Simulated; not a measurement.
Debugging a ranking of conformers of C4H6O2, SMILES O=CCC1CO1 (Python API).

`conformers_c4h6o2.py`:
```python
'''Rank force-field conformers of C4H6O2 by single points.'''

import dft as az
from rdkit import Chem
from rdkit.Chem import AllChem

BASIS = '6-31G*'
FUNCTIONAL = 'PBE'
DISPERSION = 'd4'

rd = Chem.AddHs(Chem.MolFromSmiles('O=CCC1CO1'))
ids = list(AllChem.EmbedMultipleConfs(rd, numConfs=20, randomSeed=904, pruneRmsThresh=0.4))
field = [energy for _, energy in AllChem.MMFFOptimizeMoleculeConfs(rd)]
distinct = {round(e, 2): i for i, e in zip(ids, field)}
chosen = sorted(distinct.items())[:3]
found = []
for force_field, index in chosen:
    molecule = az.Crystal.molecule()
    for atom, xyz in zip(rd.GetAtoms(), rd.GetConformer(index).GetPositions()):
        molecule = molecule.atom(atom.GetSymbol(), xyz.round(5).tolist())
    base = (
        molecule.calculation()
        .basis(gaussian=BASIS)
        .functional(FUNCTIONAL, dispersion=DISPERSION)
        .stress()
    )
    found.append(base.run(threads=1, backend='cpu').report['free_energy_ev'])
print('conformer   MMFF (kcal/mol)   this level (kJ/mol)')
for (force_field, index), e in zip(chosen, found):
    print(f'{index:9d} {force_field - chosen[0][0]:17.2f} {96.485332 * (e - min(found)):17.3f}')
```

`python conformers_c4h6o2.py` gives:
```text
Traceback (most recent call last):
  File "conformers_c4h6o2.py", line 27, in <module>
    found.append(base.run(threads=1, backend='cpu').report['free_energy_ev'])
                 ~~~~~~~~^^^^^^^^^^^^^^^^^^^^^^^^^^
  ...
dft.RefusalError: invalid value for `basis.gaussian`: such a run doesn't read output.stress; remove what it names
```
(Library frames cut from the traceback.)

Why does it end like this?

The fault: a molecule has no stress. Mended:

`conformers_c4h6o2.py`
```python
'''Rank force-field conformers of C4H6O2 by single points.'''

import dft as az
from rdkit import Chem
from rdkit.Chem import AllChem

BASIS = '6-31G*'
FUNCTIONAL = 'PBE'
DISPERSION = 'd4'

rd = Chem.AddHs(Chem.MolFromSmiles('O=CCC1CO1'))
ids = list(AllChem.EmbedMultipleConfs(rd, numConfs=20, randomSeed=904, pruneRmsThresh=0.4))
field = [energy for _, energy in AllChem.MMFFOptimizeMoleculeConfs(rd)]
distinct = {round(e, 2): i for i, e in zip(ids, field)}
chosen = sorted(distinct.items())[:3]
found = []
for force_field, index in chosen:
    molecule = az.Crystal.molecule()
    for atom, xyz in zip(rd.GetAtoms(), rd.GetConformer(index).GetPositions()):
        molecule = molecule.atom(atom.GetSymbol(), xyz.round(5).tolist())
    base = (
        molecule.calculation()
        .basis(gaussian=BASIS)
        .functional(FUNCTIONAL, dispersion=DISPERSION)
    )
    found.append(base.run(threads=1, backend='cpu').report['free_energy_ev'])
print('conformer   MMFF (kcal/mol)   this level (kJ/mol)')
for (force_field, index), e in zip(chosen, found):
    print(f'{index:9d} {force_field - chosen[0][0]:17.2f} {96.485332 * (e - min(found)):17.3f}')
```

After the fix:

```console
$ python conformers_c4h6o2.py
conformer   MMFF (kcal/mol)   this level (kJ/mol)
        9              0.00             0.000
        8              1.01             4.105
       12              1.78             2.781
```

The conformers keep their force-field geometries. Run time: 4.5 s on 1 thread of Intel(R) Xeon(R) 6975P-C (Granite Rapids), with other jobs on the host, peak memory 0.26 GiB.
